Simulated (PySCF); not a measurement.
Species: C11H15N2 (charge +1) with the pieces (SMILES) N/C=C/C=C/C=C/C=C/C=C/C=[NH2+], charge 1, multiplicity 1, gas phase, in a conformer with one terminal C–C–C–N unit cis and the rest of the chain trans. Level: PBE0-D3(BJ)/def2-SVP (PySCF).  1 Ha = 27.2114 eV.

```json
[
 {"state (all at the geometry of the parent)": "parent, N electrons", "total energy (Ha)": "-536.44342"},
 {"state (all at the geometry of the parent)": "N − 1 electrons", "total energy (Ha)": "-536.09565"},
 {"state (all at the geometry of the parent)": "N + 1 electrons", "total energy (Ha)": "-536.61645"}
]
```

The lowest singlet excitation (Tamm–Dancoff, same level and geometry) is 3.18 eV; the HOMO lies at -8.27 eV against the vacuum level. Excitations are Tamm–Dancoff values on a coarser integration grid. The basis has no diffuse functions, so Rydberg states are missing or too high.

Task: Work out the vertical ionisation energy, the vertical electron affinity and the fundamental gap. How much is the lowest singlet exciton bound, and how far is −ε(HOMO) from the ionisation energy?

Result: IE = E(N − 1) − E(N) = 0.34777 Ha = 9.46 eV. EA = E(N) − E(N + 1) = 0.17303 Ha = 4.71 eV. Both are measured against an electron at rest far away. Fundamental gap IE − EA = 4.75 eV. Exciton binding = fundamental gap − S1 = 4.75 − 3.18 = 1.57 eV for the lone molecule at this level (Tamm–Dancoff DFT places the S1 of cyanines such as this one too high, which makes the binding too small); screening in a film lowers it. IE − (−ε(HOMO)) = 9.46 − 8.27 = 1.19 eV, which is zero for the exact functional.
